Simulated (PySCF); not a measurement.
## Stationary points of CCl₄

Computed with PBE/[C def2-SVP, Cl def2-SVP], no relativity, density fitting, PySCF.

Relaxations began from a few typed shapes. The search is not exhaustive: other isomers or separated fragments can lie lower, and high-lying points may rest on an excited occupation.

(1) Order these stationary points by electronic energy, lowest first, in kJ/mol from the lowest minimum.
A. singlet D4h: C–Cl 1.925 Å (×4); Cl–C–Cl 90.0° (×4), Cl–C–Cl 180.0° (×2)
B. singlet Td: C–Cl 1.789 Å (×4); Cl–C–Cl 109.5° (×6)

(2) Which of them are minima?

## Answers

(1) B (0.0), A (431.1).

(2) By energy in kJ/mol, 0.0: minimum; 431.1: saddle point, 1 imaginary mode.

Counting electrons, carbon keeps none of its valence electrons outside its bonds, so the VSEPR class is AX4 and the expected shape is tetrahedral (Td), as computed.

Run times: of two timed runs behind this (inputs of 5 atoms), the shorter needed 9.6 s of wall time and the longer 16 s, on 2 to 4 threads of Arm Neoverse V1 (where recorded). Some hosts were shared with other jobs, which can slow a run.
